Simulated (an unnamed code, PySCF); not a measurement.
Molecule: 1,1,1-trifluoroethane, C$_{2}$H$_{3}$F$_{3}$ (charge 0, singlet). SMILES: CC(F)(F)F
Coordinates optimised at B3LYP-D3(BJ)/def2-TZVP (unnamed code):
```xyz
8

C     -1.4757    -0.0186     0.0562
C      0.0246     0.0003    -0.0009
F      0.5756    -0.1412     1.2237
F      0.5104    -0.9973    -0.7704
F      0.4930     1.1584    -0.5135
H     -1.8076    -0.9670     0.4743
H     -1.8219     0.7996     0.6848
H     -1.8753     0.0980    -0.9493
```


Property: enthalpy of formation at 298 K (from the atomisation energy, B3LYP-D3(BJ)/def2-TZVP harmonic zero-point and thermal terms from PySCF, and the atoms' enthalpies of formation in the G2/97 table; no spin-orbit terms, and no core term in the frozen-core levels), in kcal/mol. Valence correlation only, unless marked. UHF or UKS for open shells. No spin-orbit coupling. No relativistic terms. The coupled-cluster limit lacks core correlation, which all-electron functionals hold. Basis-set limits of correlation are two-point, X^-3; Hartree-Fock from the larger set (for Q and 5 zeta extrapolated as (X+1)exp(-9√X)).

Measured: -178.0 kcal/mol (CRC Handbook, as tabulated in the package chemicals); it holds spin-orbit and relativistic effects, which these rows lack, and core correlation, which the frozen-core levels lack. This is an older compilation, not checked against later work.

```csv
level,program,enthalpy of formation at 298 K (kcal/mol),error against measurement
PBE-D3(BJ)/def2-TZVPD,unnamed code + dftd3,-206.0,-28.0
revPBE-D4/def2-TZVPD,unnamed code + dftd4,-179.4,-1.4
PBE0/def2-SVP,unnamed code,-195.5,-17.5
BHLYP/def2-TZVPD,unnamed code,-141.3,36.7
MP2/cc-pV5Z,unnamed code,-200.9,-22.9
CCSD(T)/aug-cc-pVTZ,unnamed code,-166.4,11.6
"CCSD(T)/CBS(cc-pVQZ,cc-pV5Z)",unnamed code,-180.0,-2.0
```
